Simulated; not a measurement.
The same path of C$_{2}$H$_{7}$Al (10 atoms, charge 0, multiplicity 1) was run twice with different band settings. Lost on the way: Al1–H2, Al1–C3. Made: H2–C3.

Theory: RKS BLYP-D4/6-31G* in the program.

Relaxed end points:

```xyz
10
Properties=species:S:1:pos:R:3
Al 0.125 -0.086 0.463
H -0.224 -0.297 2.019
C 2.027 0.031 -0.062
H 2.570 -0.895 0.209
H 2.181 0.201 -1.142
H 2.537 0.849 0.481
C -1.375 0.036 -0.820
H -1.936 -0.918 -0.855
H -2.105 0.804 -0.502
H -1.063 0.274 -1.851
```

```xyz
10
Properties=species:S:1:pos:R:3
Al -1.275 -1.063 0.898
H 1.629 0.194 1.397
C 1.993 0.246 0.358
H 2.003 -0.765 -0.079
H 1.336 0.897 -0.238
H 3.016 0.651 0.359
C -1.458 -0.177 -0.908
H -2.431 -0.422 -1.381
H -1.407 0.929 -0.844
H -0.669 -0.489 -1.622
```

Common settings: movable images 7; climbing image yes; spring 5.0 eV/Å²; start path through a guess of the saddle point; force threshold 0.05 eV/Å; iteration limit 60; end points relaxed.

| run | optimiser | largest step |
| --- | --- | --- |
| 1 | quadratic models (default) | default |
| 2 | lbfgs | 0.02 Å |

Problem. What does each run give, and how far can it be trusted?

Solution. Run 1: converged after 24 iterations, highest image 2.856 eV above the first end. Neighbouring images differ by up to 2.7 eV, so the band resolves the path poorly. A vibrational analysis at the climbing image gives one clearly imaginary mode, 1045i cm⁻¹: a first-order saddle point.
Run 2: not converged after 60 iterations, highest image 3.120 eV above the first end. The band didn't meet its force threshold, so its energies are provisional: the largest band force was still 0.18 eV/Å, and over the last iterations the top stayed at 3.12 eV.
The orbitals stay closed-shell, which can raise the energy where a bond breaks towards radicals; this wasn't checked here.

Time and hardware: 5 timed runs behind this (1 unconverged or failed) lasted 9.2 s to 12 min of wall time each (median 70 s), on one thread of Arm Neoverse V1. For example: BLYP-D4/6-31G* relaxation (2 runs, 10 atoms), 9.2 to 15 s each; BLYP-D4/6-31G* vibrational analysis, 70 s; BLYP-D4/6-31G* path search (10 atoms), 5.2 min. Launch command: `dft run input.yaml --threads 1 --pin off --max-ram 2048MiB --backend cpu --events-out ev --progress --plain --runs-dir out`. This isn't a like-for-like benchmark. The hosts were shared with other jobs. The program was a development build.
